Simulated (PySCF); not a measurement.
C2H9OP3.
Atom-mapped SMILES: `[CH3:1][P@@:2](=[O:3])([PH2:4])[CH2:5][PH2:6]` (hydrogens: H7, H8, H9 on C1; H10, H11 on P4; H12, H13 on C5; H14, H15 on P6)

Geometry (GFN2-xTB, Å), atoms numbered from 1 in this order:
```
atom  x, y, z in Å
C1    -1.725   -0.574    0.301
P2    -0.545    0.036   -0.964
O3    -1.022   -0.151   -2.343
P4    -0.057    2.090   -0.388
C5     1.043   -0.834   -0.585
P6     2.008    0.251    0.564
H7    -2.655   -0.022    0.174
H8    -1.916   -1.629    0.109
H9    -1.345   -0.430    1.308
H10   -1.193    2.558   -1.051
H11    0.732    2.215   -1.529
H12    0.860   -1.831   -0.180
H13    1.584   -0.929   -1.532
H14    2.973   -0.707    0.885
H15    1.256   -0.036    1.703
```

Computed, not measured: TDDFT B3LYP/def2-SVPD, vertical, gas phase, core orbitals frozen in the response in PySCF.

Kohn–Sham orbitals with the atoms that hold most of them (Löwdin shares over 4%, at most four atoms; ? is withheld):

```json
{"orbital": "LUMO+2", "ε (eV)": "0.06", "atoms": "P4 35%, C5 9%, P2 9%, H12 9%"}
{"orbital": "LUMO+1", "ε (eV)": "-0.31", "atoms": "P6 24%, P4 19%, C1 10%, H15 9%"}
{"orbital": "LUMO", "ε (eV)": "-0.52", "atoms": "?"}
{"orbital": "HOMO", "ε (eV)": "-6.86", "atoms": "P4 38%, O3 26%, P6 13%, P2 6%"}
{"orbital": "HOMO-1", "ε (eV)": "-7.48", "atoms": "?"}
{"orbital": "HOMO-2", "ε (eV)": "-7.60", "atoms": "O3 45%, P6 19%, C5 14%, P2 10%"}
{"orbital": "HOMO-3", "ε (eV)": "-8.87", "atoms": "P4 38%, O3 15%, P6 12%, H11 9%"}
```

Which atoms hold the LUMO, and with what shares?

P4 (bonded to P and 2 H) 26%; P6 (bonded to C and 2 H) 25%; H14 (bonded to P) 10%; H10 (bonded to P) 8%. By element: phosphorus 51% or more, hydrogen 18% or more.

Give the leading atoms of the HOMO-1.

O3 (bonded to P) 40%; P6 (bonded to C and 2 H) 25%; P2 (bonded to 2 C, O and P) 9%; C1 (bonded to P and 3 H) 7%. By element: oxygen 40%, phosphorus 34% or more, carbon 7% or more.

How does S1 compare with the orbital gap of 6.33 eV?

S1 is at 5.61 eV (f = 0.062), 0.72 eV below the gap, made of HOMO→LUMO (76%), HOMO→LUMO+1 (12%). Without the coupling terms of the response equations the lowest excitation would equal the gap.

One configuration dominates each of S1, S2, S5, S6 and S7. Which, and how do the shares of the two leading atoms of either orbital change from the occupied to the empty one?

- S1 (5.61 eV, f 0.062), HOMO→LUMO (76%): P4 38% → 26%, O3 26% → at most 8%, P6 13% → 25%
- S2 (5.69 eV, f 0.0082), HOMO→LUMO+1 (82%): P4 38% → 19%, O3 26% → at most 10%, P6 13% → 24%
- S5 (6.22 eV, f 0.078), HOMO-2→LUMO (74%): O3 45% → at most 8%, P6 19% → 25%, P4 at most 10% → 26%
- S6 (6.37 eV, f 0.049), HOMO-1→LUMO+1 (90%): O3 40% → at most 10%, P6 25% → 24%, P4 at most 7% → 19%
- S7 (6.43 eV, f 0.0087), HOMO-2→LUMO+1 (87%): O3 45% → at most 10%, P6 19% → 24%, P4 at most 10% → 19%

One conformer stands for the species.

Time and hardware: the TDDFT B3LYP/def2-SVPD run behind this (15 atoms in its input) took 58 s on one thread of Arm Neoverse N1, with a peak memory of 0.85 GiB. The host was shared with other jobs, which can slow a run.
